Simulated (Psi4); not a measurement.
# P4 (PPPP tetrahedron), step by step

We compute a structure relaxation (HF-3c/MINIX), then vibrational wavenumbers of P4 (PPPP tetrahedron). 

The results are computed with Psi4 1.11.

**1. Starting point**

P4: 4 atoms, total charge 0, spin state singlet. Geometry: relaxed at GFN2-xTB. The run starts from this shape.

Bond lengths: P1–P2 2.185 Å, P1–P3 2.185 Å, P2–P3 2.185 Å, P1–P4 2.185 Å, P2–P4 2.185 Å, P3–P4 2.185 Å. Some angles: P1–P2–P3 60.0°, P1–P2–P4 60.0°, P3–P2–P4 60.0°, P2–P1–P3 60.0°, P2–P1–P4 60.0°, P3–P1–P4 60.0°, P1–P3–P2 60.0°, P1–P3–P4 60.0°, P2–P3–P4 60.0°, P1–P4–P2 60.0°.

**2. A geometry optimisation at HF-3c/MINIX (density fitting) (run 1)**

Input file p4.py:

```python
import psi4

psi4.set_memory(1600000000)
psi4.set_num_threads(1)
psi4.core.set_output_file('run.log', False)

geom = psi4.geometry("""
0 1
P      1.237350     0.508660     0.014870
P     -0.533910     0.090090     1.223310
P      0.050100    -1.284450    -0.371180
P     -0.753550     0.685700    -0.867000
units angstrom
symmetry c1
""")

psi4.set_options({
    'reference': 'rks',
    'geom_maxiter': 60,
})

E = psi4.optimize('HF-3C')
print(f'HF-3C energy: {E:.10f} Eh')
print(geom.to_string(dtype='xyz', units='Angstrom'))
for k, v in sorted(psi4.core.scalar_variables().items()):
    print(f'{k:45s} {v:18.10f}')
```

Started as:

```console
$ python p4.py
```

run.log:

```text
gradient() will perform analytic gradient computation.

   => Loading Basis Set <=

    Name: MINIX
    Role: ORBITAL
    Keyword: BASIS

   => HF3C: Empirical Dispersion <=

        s6 =       1.000000
        s8 =       0.877700
        a1 =       0.417100
        a2 =       2.914900

         ---------------------------------------------------------
                                   SCF
                              RKS Reference
                        1 Threads,   1525 MiB Core
         ---------------------------------------------------------

  ==> Geometry <==

    Molecular point group: c1
    Full point group: C1

    Geometry (in Angstrom), charge = 0, multiplicity = 1:

       Center              X                  Y                   Z               Mass
    ------------   -----------------  -----------------  -----------------  -----------------
         P            1.237352500000     0.508660000000     0.014870000000    30.973761998420
         P           -0.533907500000     0.090090000000     1.223310000000    30.973761998420
         P            0.050102500000    -1.284450000000    -0.371180000000    30.973761998420
         P           -0.753547500000     0.685700000000    -0.867000000000    30.973761998420

  Running in c1 symmetry.

  Rotational constants: A =      0.11404  B =      0.11402  C =      0.11402 [cm^-1]
  Rotational constants: A =   3418.82162  B =   3418.38317  C =   3418.26041 [MHz]
  Nuclear repulsion =  326.994415345636696

  Charge       = 0
  Multiplicity = 1
  Electrons    = 60
  Nalpha       = 30
  Nbeta        = 30

  ==> Algorithm <==

  SCF Algorithm Type is DF.
  DIIS enabled.
  MOM disabled.
  Fractional occupation disabled.
  Guess Type is SAD.
  Energy threshold   = 1.00e-08
  Density threshold  = 1.00e-08
  Integral threshold = 1.00e-12

  ==> Primary Basis <==

  Basis Set: MINIX
    Blend: MINIX
    Number of shells: 24
    Number of basis functions: 56
    Number of Cartesian functions: 60
    Spherical Harmonics?: true
    Max angular momentum: 2

   => Loading Basis Set <=

    Name: (MINIX AUX)
    Role: JKFIT
    Keyword: DF_BASIS_SCF

  ==> Integral Setup <==

  DFHelper Memory: AOs need 0.014 GiB; user supplied 1.118 GiB.
  SCF_SUBTYPE=INCORE selected. In-core MEM_DF algorithm will be used.
  Using in-core AOs.

  ==> MemDFJK: Density-Fitted J/K Matrices <==

    J tasked:                   Yes
    K tasked:                   Yes
    wK tasked:                   No
    Memory [MiB]:              1144
    Algorithm:                 Core
    Schwarz Cutoff:           1E-12
    Mask sparsity (%):       2.6786
    Fitting Condition:        1E-10

   => Auxiliary Basis Set <=

  Basis Set: (MINIX AUX)
    Blend: DEF2-UNIVERSAL-JKFIT
    Number of shells: 152
    Number of basis functions: 512
    Number of Cartesian functions: 620
    Spherical Harmonics?: true
    Max angular momentum: 4

  Minimum eigenvalue in the overlap matrix is 2.2260392795E-01.
  Reciprocal condition number of the overlap matrix is 7.9626321223E-02.
    Using symmetric orthogonalization.

  ==> Pre-Iterations <==

  SCF Guess: Superposition of Atomic Densities via on-the-fly atomic UHF (no occupation information).

   -------------------------
    Irrep   Nso     Nmo
   -------------------------
     A         56      56
   -------------------------
    Total      56      56
   -------------------------

  ==> Iterations <==

                           Total Energy        Delta E     RMS |[F,P]|

   @DF-RKS iter SAD: -1355.55480438939480   -1.35555e+03   0.00000e+00
   @DF-RKS iter   1: -1356.13238770151338   -5.77583e-01   3.74939e-03 DIIS/ADIIS
   @DF-RKS iter   2: -1356.16155181107820   -2.91641e-02   1.46784e-03 DIIS/ADIIS
   @DF-RKS iter   3: -1356.16598860455520   -4.43679e-03   2.31819e-04 DIIS/ADIIS
   @DF-RKS iter   4: -1356.16632340450951   -3.34800e-04   5.95540e-05 DIIS
   @DF-RKS iter   5: -1356.16635237368291   -2.89692e-05   7.98171e-06 DIIS
   @DF-RKS iter   6: -1356.16635286899054   -4.95308e-07   6.93737e-07 DIIS
   @DF-RKS iter   7: -1356.16635287184022   -2.84967e-09   7.48215e-08 DIIS
   @DF-RKS iter   8: -1356.16635287185409   -1.38698e-11   3.52622e-08 DIIS
   @DF-RKS iter   9: -1356.16635287185886   -4.77485e-12   3.68668e-09 DIIS
  Energy and wave function converged.

  ==> Post-Iterations <==

    Orbital Energies [Eh]
    ---------------------

    Doubly Occupied:

       1A    -79.401014     2A    -79.401010     3A    -79.401005
       4A    -79.396758     5A     -7.472319     6A     -7.472014
       7A     -7.472012     8A     -7.472009     9A     -5.333501
[... 6 lines of this table left out ...]
      28A     -0.386936    29A     -0.352759    30A     -0.352732

    Virtual:

      31A      0.148043    32A      0.148072    33A      0.148089
      34A      0.198427    35A      0.198474    36A      0.198495
      37A      0.479875    38A      0.563715    39A      0.563749
[... 5 lines of this table left out ...]
      55A      1.272125    56A      1.272170

    Final Occupation by Irrep:
              A
    DOCC [    30 ]
    NA   [    30 ]
    NB   [    30 ]

  @DF-RKS Final Energy: -1356.16635287185886

   => Energetics <=

    Nuclear Repulsion Energy =            326.9944153456366962
    One-Electron Energy =               -2532.2661233602229913
    Two-Electron Energy =                 849.1447904465816237
    Total Energy =                      -1356.1663528718588623

Computation Completed

Properties will be evaluated at   0.000000,   0.000000,   0.000000 [a0]

Properties computed using the SCF density matrix

 Multipole Moments:

[... 5 lines left out ...]
 Dipole X            :         -0.0000024           -0.0000000           -0.0000024
 Dipole Y            :          0.0000022            0.0000000            0.0000022
 Dipole Z            :          0.0000012           -0.0000000            0.0000012
[... 101 lines left out ...]
	                                 ==> Convergence Check <==
[... 1 line left out ...]
	Measures of convergence in internal coordinates in au.
[... 4 lines left out ...]
	   Step    Total Energy     Delta E     Max Force     RMS Force      Max Disp      RMS Disp   ~
[... 1 line left out ...]
	  Convergence Criteria     1.00e-06 *    3.00e-04 *             o    1.20e-03 *             o~
[... 98 lines left out ...]
                           Total Energy        Delta E     RMS |[F,P]|
[... 1 line left out ...]
   @DF-RKS iter   0: -1356.15985884188535   -1.35616e+03   6.56918e-04
   @DF-RKS iter   1: -1356.16651340268118   -6.65456e-03   4.47676e-05 DIIS
   @DF-RKS iter   2: -1356.16651779826316   -4.39558e-06   1.69877e-05 DIIS
   @DF-RKS iter   3: -1356.16651843761520   -6.39352e-07   3.07406e-06 DIIS
   @DF-RKS iter   4: -1356.16651850680364   -6.91884e-08   6.40303e-07 DIIS
   @DF-RKS iter   5: -1356.16651851023585   -3.43221e-09   1.56356e-07 DIIS
   @DF-RKS iter   6: -1356.16651851037977   -1.43928e-10   6.18174e-08 DIIS
   @DF-RKS iter   7: -1356.16651851039023   -1.04592e-11   3.44520e-09 DIIS
  Energy and wave function converged.
[... 3 lines left out ...]
    Final Occupation by Irrep:
[... 5 lines left out ...]
  @DF-RKS Final Energy: -1356.16651851039023
[... 3 lines left out ...]
    Nuclear Repulsion Energy =            325.8166281132577637
    One-Electron Energy =               -2529.9520386876524753
    Two-Electron Energy =                 848.0082112051968579
    Total Energy =                      -1356.1665185103902331
[... 14 lines left out ...]
 Dipole X            :         -0.0000011           -0.0000000           -0.0000011
 Dipole Y            :          0.0000010            0.0000000            0.0000010
 Dipole Z            :          0.0000005            0.0000000            0.0000005
[... 80 lines left out ...]
	                                 ==> Convergence Check <==
[... 1 line left out ...]
	Measures of convergence in internal coordinates in au.
[... 4 lines left out ...]
	   Step    Total Energy     Delta E     Max Force     RMS Force      Max Disp      RMS Disp
[... 1 line left out ...]
	  Convergence Criteria     1.00e-06 *    3.00e-04 *             o    1.20e-03 *             o
[... 67 lines left out ...]
                           Total Energy        Delta E     RMS |[F,P]|
[... 1 line left out ...]
   @DF-RKS iter   0: -1356.16425182786338   -1.35616e+03   2.19201e-04
   @DF-RKS iter   1: -1356.16652938069979   -2.27755e-03   1.53095e-05 DIIS
   @DF-RKS iter   2: -1356.16652989211525   -5.11415e-07   5.81348e-06 DIIS
   @DF-RKS iter   3: -1356.16652996676294   -7.46477e-08   1.03624e-06 DIIS
   @DF-RKS iter   4: -1356.16652997466144   -7.89851e-09   2.16842e-07 DIIS
   @DF-RKS iter   5: -1356.16652997505298   -3.91537e-10   5.54805e-08 DIIS
   @DF-RKS iter   6: -1356.16652997507003   -1.70530e-11   2.28107e-08 DIIS
   @DF-RKS iter   7: -1356.16652997507140   -1.36424e-12   1.13205e-09 DIIS
  Energy and wave function converged.
[... 1 line left out ...]
  ==> Post-Iterations <==

    Orbital Energies [Eh]
    ---------------------

    Doubly Occupied:

       1A    -79.400497     2A    -79.400496     3A    -79.400496
       4A    -79.396320     5A     -7.471891     6A     -7.471597
       7A     -7.471597     8A     -7.471597     9A     -5.333058
[... 6 lines of this table left out ...]
      28A     -0.386024    29A     -0.351269    30A     -0.351269

    Virtual:

      31A      0.145734    32A      0.145735    33A      0.145735
      34A      0.196334    35A      0.196335    36A      0.196336
      37A      0.482617    38A      0.566739    39A      0.566740
[... 5 lines of this table left out ...]
      55A      1.265307    56A      1.265310

    Final Occupation by Irrep:
              A
    DOCC [    30 ]
    NA   [    30 ]
    NB   [    30 ]

  @DF-RKS Final Energy: -1356.16652997507140

   => Energetics <=

    Nuclear Repulsion Energy =            325.4214013355016277
    One-Electron Energy =               -2529.1754123202063056
    Two-Electron Energy =                 847.6267618251836211
    Total Energy =                      -1356.1665299750713984

Computation Completed

Properties will be evaluated at   0.000000,   0.000000,   0.000000 [a0]

Properties computed using the SCF density matrix

 Multipole Moments:

 ------------------------------------------------------------------------------------
     Multipole            Electronic (a.u.)      Nuclear  (a.u.)        Total (a.u.)
 ------------------------------------------------------------------------------------

 L = 1.  Multiply by 2.5417464519 to convert [e a0] to [Debye]
 Dipole X            :         -0.0000001            0.0000000           -0.0000001
 Dipole Y            :          0.0000001            0.0000000            0.0000001
 Dipole Z            :          0.0000001            0.0000000            0.0000001
 Magnitude           :                                                    0.0000002

 ------------------------------------------------------------------------------------

	total time  =          0 seconds =       0.00 minutes

         ------------------------------------------------------------
                                   SCF GRAD
         ------------------------------------------------------------

  ==> Geometry <==

    Molecular point group: c1
    Full point group: C1

    Geometry (in Angstrom), charge = 0, multiplicity = 1:

       Center              X                  Y                   Z               Mass
    ------------   -----------------  -----------------  -----------------  -----------------
         P            1.243321538808     0.511022036741     0.014941872281    30.973761998420
         P           -0.536495984231     0.090537440349     1.229300353583    30.973761998420
         P            0.050405859586    -1.290564042385    -0.372990761597    30.973761998420
         P           -0.757231414163     0.689004565296    -0.871251464266    30.973761998420

  Nuclear repulsion =  325.421401335501628

   => Auxiliary Basis Set <=

  Basis Set: (MINIX AUX)
    Blend: DEF2-UNIVERSAL-JKFIT
    Number of shells: 152
    Number of basis functions: 512
    Number of Cartesian functions: 620
    Spherical Harmonics?: true
    Max angular momentum: 4

  -Total Gradient:
     Atom            X                  Y                   Z
    ------   -----------------  -----------------  -----------------
       1       -0.000029692966    -0.000011127051     0.000000134697
       2        0.000013130168    -0.000001491871    -0.000031744265
       3       -0.000001969711     0.000029611862     0.000008695804
       4        0.000018532504    -0.000016992933     0.000022913769

	total time  =          0 seconds =       0.00 minutes

    			-----------------------------------------

    			 OPTKING 3.0: for geometry optimizations

    			        with contributions from

    			-----------------------------------------

	                            ===> Fragment 1 <==

	 Z (Atomic Numbers)          Masses                          Geom
	      15.000000            30.973762          2.34953719  0.96569169  0.02823605
	      15.000000            30.973762         -1.01383048  0.17109097  2.32304099
	      15.000000            30.973762          0.09525327 -2.43881259 -0.70485039
	      15.000000            30.973762         -1.43095999  1.30202993 -1.64642665

	 - Coordinate -           - BOHR/RAD -       - ANG/DEG -
	 R(1,2)           =         4.148465           2.195273
	 R(1,3)           =         4.148477           2.195279
	 R(1,4)           =         4.148467           2.195274
[... 26 lines of this table left out ...]
	 D(3,2,1,4)       =         1.230960          70.528801

	        --- Internal Coordinate Step in ANG or DEG, aJ/ANG or AJ/DEG ---
	-------------------------------------------------------------------------------
	           Coordinate      Previous         Force          Change          New
	           ----------      --------        ------          ------        ------
	               R(1,2)       2.19527        0.00011        0.00005       2.19532
	               R(1,3)       2.19528        0.00010        0.00004       2.19532
	               R(1,4)       2.19527        0.00011        0.00005       2.19532
[... 26 lines of this table left out ...]
	           D(3,2,1,4)      70.52880       -0.00000       -0.00002      70.52878
	-------------------------------------------------------------------------------

	                                 ==> Convergence Check <==

	Measures of convergence in internal coordinates in au.

	Criteria marked as inactive (o), active & met (*), and active & unmet ( ).

	----------------------------------------------------------------------------------------------
	   Step    Total Energy     Delta E     Max Force     RMS Force      Max Disp      RMS Disp
	----------------------------------------------------------------------------------------------
	  Convergence Criteria     1.00e-06 *    3.00e-04 *             o    1.20e-03 *             o
	----------------------------------------------------------------------------------------------
	     3   -1356.16652998   -1.15e-05      1.47e-05 *    5.99e-06 o    9.80e-05 *    4.05e-05 o  ~
	----------------------------------------------------------------------------------------------

Next Geometry in Ang
	Fragment 1 (Ang)

	    P   1.2433480032   0.5110317646   0.0149416394
	    P  -0.5365077509   0.0905386068   1.2293291402
	    P   0.0504077514  -1.2905902072  -0.3729984503
	    P  -0.7572480036   0.6890198358  -0.8712723292

    Final optimized geometry and variables:
    Molecular point group: c1
    Full point group: C1

    Geometry (in Angstrom), charge = 0, multiplicity = 1:

    P            1.243321538808     0.511022036741     0.014941872281
    P           -0.536495984231     0.090537440349     1.229300353583
    P            0.050405859586    -1.290564042385    -0.372990761597
    P           -0.757231414163     0.689004565296    -0.871251464266

[set-up sections that repeat, and orbital energies of the middle runs, are left out above]
```

Standard output:

```text
Some dependencies such as QCElemental have not yet finished migration to pydantic v2. If issues are encountered please downgrade pydantic or upgrade QCElemental as appropriate
Optimizer: Optimization complete!
HF-3C energy: -1356.1665299751 Eh
4
0 1 P4
P                     1.243321538808     0.511022036741     0.014941872281
P                    -0.536495984231     0.090537440349     1.229300353583
P                     0.050405859586    -1.290564042385    -0.372990761597
P                    -0.757231414163     0.689004565296    -0.871251464266

CURRENT ENERGY                                  -1356.1665299751
CURRENT REFERENCE ENERGY                        -1356.1665299751
DD SOLVATION ENERGY                                 0.0000000000
DISPERSION CORRECTION ENERGY                       -0.0418491087
HF KINETIC ENERGY                                1353.7345878233
HF POTENTIAL ENERGY                             -2709.9011177984
HF TOTAL ENERGY                                 -1356.1272491595
HF VIRIAL RATIO                                     2.0017964689
HF3C DISPERSION CORRECTION ENERGY                  -0.0418491087
NUCLEAR REPULSION ENERGY                          325.4214013355
ONE-ELECTRON ENERGY                             -2529.1754123202
OPTIMIZATION ITERATIONS                             3.0000000000
PCM POLARIZATION ENERGY                             0.0000000000
PE ENERGY                                           0.0000000000
SCF ITERATION ENERGY                            -1356.1665299751
SCF ITERATIONS                                      7.0000000000
SCF TOTAL ENERGY                                -1356.1665299751
TWO-ELECTRON ENERGY                               847.6267618252
```

It took 5.4 s on 1 thread of Intel Xeon 6975P-C (Granite Rapids), shared host; peak memory 0.24 GiB.

The path in brief:

| step | energy from the first frame kept (eV) | largest force (eV/Å) |
| --- | --- | --- |
| 0 | 0.0000 | 0.3758 |
| 1 | -0.0045 | 0.0949 |
| 2 | -0.0048 | 0.0018 |

After the run. Bond lengths: P1–P2 2.195 Å, P1–P3 2.195 Å, P2–P3 2.195 Å, P1–P4 2.195 Å, P2–P4 2.195 Å, P3–P4 2.195 Å. Some angles: P1–P2–P3 60.0°, P1–P2–P4 60.0°, P3–P2–P4 60.0°, P2–P1–P3 60.0°, P2–P1–P4 60.0°, P3–P1–P4 60.0°, P1–P3–P2 60.0°, P1–P3–P4 60.0°, P2–P3–P4 60.0°, P1–P4–P2 60.0°.

(Continued in part 2 of 2.)
